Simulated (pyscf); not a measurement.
Elementary routes open to HI (SMILES I) + HC≡CH (SMILES C#C) in the gas phase (singlet surface):
A. :HC–CH₂–I (SMILES [CH]CI) [singlet] (H–I broken; C–I, C–H formed)
B. H₂C=CH–I (SMILES C=CI) (H–I broken; C–I, C–H formed)

Optimised with ωB97X-D3(BJ)/def2-SVP in PySCF. MP2 and CC: frozen core, UHF for open shells. ΔMP2 is the change of the MP2 total energy from the triple- to the quadruple-zeta basis.

**Question.** Rank the routes by free-energy barrier at 600 K, lowest first, for CCSD(T)/def2-TZVPP + ΔMP2(QZVPP) energies (ideal gas, 1 atm, RRHO with modes under 100 cm⁻¹ raised to 100, one conformer, R ln 2 for chiral ones without a mode under 150 cm⁻¹).

**Answer.** B (55.4 kcal/mol), A (59.6 kcal/mol)

Route B is the fastest of these, ahead of the next by 4.2 kcal/mol. The most stable products are those of B (ΔG = -12.4 kcal/mol), so kinetics and thermodynamics agree. At 1200 K B is still the fastest. :HC–CH₂–I [singlet] is an excited spin state, 3.5 kcal/mol over the triplet at ωB97X-D3(BJ)/def2-TZVP. Only these routes are compared; each barrier is that of the saddle found, and lower ones may exist. 2 of the closed-shell references are unstable towards spin polarisation; treat their single-reference values with care. The CCSD(T) − MP2 part came from the unnamed code, without density fitting, on the same reference. The largest closed-shell T1 diagnostic is 0.053, which may signal static correlation. The frozen core leaves the outer d or s,p core shells of the metals and heavy elements correlated in the MP2 and CC values, and def2-TZVPP describes them poorly, which can shift differences by a few kcal/mol. Elements past Kr carry the def2 core potentials, without spin-orbit coupling.
